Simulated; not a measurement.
Born–Oppenheimer molecular dynamics of CH8OSi (11 atoms, charge 0, multiplicity 1). It starts at the highest image of a converged band. Of that band: Neighbouring images differ by up to 2.3 eV, so the band resolves the path poorly. A vibrational analysis at the climbing image gives one clearly imaginary mode, 1080i cm⁻¹: a first-order saddle point.

Computed with RKS revPBE-D4/def2-SVP.

```yaml
ensemble: NVE (velocity Verlet)
time_step: 0.5 fs
steps_asked: 200
starting_velocities_drawn_for: 100 K
seed: 5325
```

Frames 2.5 fs apart, positions in Å.

Velocities at 60.0 fs (Å/ps):

```
Si -11.18 3.54 5.42
C -1.84 -7.62 12.67
H 25.66 43.65 1.70
H -21.27 -15.69 -7.05
H -40.79 16.12 26.13
H 21.00 23.54 -39.95
O 19.57 -5.06 -21.11
H 15.79 -8.64 11.50
H -4.46 -7.95 14.40
H 11.55 3.78 4.51
H 15.33 17.59 22.00
```

```xyz
11
Properties=species:S:1:pos:R:3 time_fs=60.0 energy_less_start_eV=-1.519 T=1406
Si -0.970 0.673 0.155
C 0.057 -0.684 1.018
H -0.981 0.473 -1.342
H -2.362 0.894 0.766
H -0.136 1.863 0.413
H 2.438 0.180 -2.179
O 1.567 0.384 -1.745
H -0.488 -1.195 1.827
H 0.450 -1.431 0.297
H 0.928 -0.142 1.460
H 1.406 1.319 -2.029
11
Properties=species:S:1:pos:R:3 time_fs=62.5 energy_less_start_eV=-1.511 T=1399
Si -0.997 0.681 0.169
C 0.053 -0.702 1.049
H -0.929 0.581 -1.333
H -2.404 0.851 0.740
H -0.237 1.925 0.479
H 2.470 0.244 -2.267
O 1.617 0.373 -1.799
H -0.455 -1.222 1.864
H 0.437 -1.450 0.333
H 0.946 -0.145 1.467
H 1.448 1.338 -1.968
11
Properties=species:S:1:pos:R:3 time_fs=65.0 energy_less_start_eV=-1.491 T=1381
Si -1.024 0.689 0.183
C 0.051 -0.715 1.079
H -0.900 0.681 -1.319
H -2.432 0.799 0.697
H -0.342 2.013 0.549
H 2.491 0.306 -2.348
O 1.668 0.364 -1.854
H -0.437 -1.257 1.920
H 0.424 -1.468 0.362
H 0.938 -0.174 1.464
H 1.494 1.317 -1.896
11
Properties=species:S:1:pos:R:3 time_fs=67.5 energy_less_start_eV=-1.412 T=1314
Si -1.048 0.696 0.199
C 0.046 -0.726 1.106
H -0.891 0.764 -1.299
H -2.465 0.738 0.645
H -0.459 2.088 0.619
H 2.540 0.358 -2.442
O 1.717 0.355 -1.908
H -0.426 -1.277 1.969
H 0.408 -1.487 0.381
H 0.932 -0.209 1.466
H 1.530 1.307 -1.821
11
Properties=species:S:1:pos:R:3 time_fs=70.0 energy_less_start_eV=-1.370 T=1278
Si -1.068 0.704 0.217
C 0.037 -0.736 1.131
H -0.893 0.827 -1.275
H -2.517 0.666 0.589
H -0.592 2.120 0.686
H 2.579 0.407 -2.528
O 1.768 0.346 -1.962
H -0.417 -1.268 1.993
H 0.383 -1.498 0.395
H 0.956 -0.229 1.485
H 1.564 1.299 -1.747
11
Properties=species:S:1:pos:R:3 time_fs=72.5 energy_less_start_eV=-1.368 T=1276
Si -1.087 0.711 0.237
C 0.026 -0.741 1.150
H -0.899 0.866 -1.248
H -2.578 0.584 0.529
H -0.732 2.109 0.751
H 2.589 0.462 -2.592
O 1.818 0.340 -2.017
H -0.425 -1.244 2.009
H 0.348 -1.499 0.408
H 0.982 -0.246 1.507
H 1.615 1.245 -1.690
11
Properties=species:S:1:pos:R:3 time_fs=75.0 energy_less_start_eV=-1.368 T=1276
Si -1.104 0.718 0.259
C 0.016 -0.739 1.165
H -0.900 0.883 -1.222
H -2.623 0.493 0.464
H -0.868 2.075 0.823
H 2.607 0.527 -2.661
O 1.868 0.334 -2.070
H -0.460 -1.220 2.039
H 0.303 -1.500 0.417
H 0.975 -0.275 1.518
H 1.677 1.175 -1.646
11
Properties=species:S:1:pos:R:3 time_fs=77.5 energy_less_start_eV=-1.381 T=1288
Si -1.122 0.722 0.282
C 0.006 -0.729 1.175
H -0.888 0.886 -1.196
H -2.631 0.396 0.395
H -0.988 2.053 0.911
H 2.639 0.602 -2.739
O 1.916 0.326 -2.123
H -0.511 -1.190 2.064
H 0.252 -1.505 0.421
H 0.951 -0.307 1.522
H 1.739 1.134 -1.595
11
Properties=species:S:1:pos:R:3 time_fs=80.0 energy_less_start_eV=-1.430 T=1329
Si -1.140 0.722 0.307
C -0.011 -0.715 1.183
H -0.859 0.882 -1.167
H -2.605 0.298 0.328
H -1.093 2.052 1.015
H 2.647 0.675 -2.793
O 1.966 0.318 -2.176
H -0.558 -1.145 2.059
H 0.193 -1.510 0.428
H 0.951 -0.323 1.534
H 1.810 1.086 -1.559
11
Properties=species:S:1:pos:R:3 time_fs=82.5 energy_less_start_eV=-1.454 T=1350
Si -1.158 0.720 0.333
C -0.033 -0.697 1.187
H -0.810 0.883 -1.130
H -2.563 0.200 0.268
H -1.185 2.049 1.119
H 2.637 0.744 -2.830
O 2.015 0.313 -2.228
H -0.599 -1.093 2.038
H 0.127 -1.508 0.445
H 0.968 -0.326 1.548
H 1.891 1.003 -1.556
11
Properties=species:S:1:pos:R:3 time_fs=85.0 energy_less_start_eV=-1.461 T=1356
Si -1.175 0.716 0.360
C -0.056 -0.673 1.187
H -0.746 0.898 -1.081
H -2.530 0.100 0.218
H -1.268 2.019 1.202
H 2.637 0.818 -2.881
O 2.064 0.306 -2.279
H -0.646 -1.051 2.034
H 0.062 -1.501 0.465
H 0.958 -0.336 1.550
H 1.968 0.924 -1.544
11
Properties=species:S:1:pos:R:3 time_fs=87.5 energy_less_start_eV=-1.473 T=1366
Si -1.191 0.711 0.387
C -0.079 -0.644 1.187
H -0.671 0.935 -1.020
H -2.513 0.005 0.177
H -1.345 1.955 1.256
H 2.636 0.888 -2.935
O 2.113 0.300 -2.332
H -0.691 -1.017 2.051
H 0.002 -1.494 0.480
H 0.917 -0.352 1.540
H 2.039 0.859 -1.513
```

Of the whole run (100 fs, mean temperature of the second half 1326 K): The conserved energy stayed within 0.049 meV per atom of its start (net change 0.029 meV per atom), so the integration is sound. The system heated up, since it started high on the potential surface and ran downhill. A run of 0.1 ps of so small a system gives no equilibrium averages. The orbitals stay closed-shell, which can raise the energy where a bond breaks towards radicals; this wasn't checked here.

The run took 2.6 min on 2 threads of Intel(R) Xeon(R) Platinum 8488C (Sapphire Rapids) (shared host), peak memory 0.13 GiB.
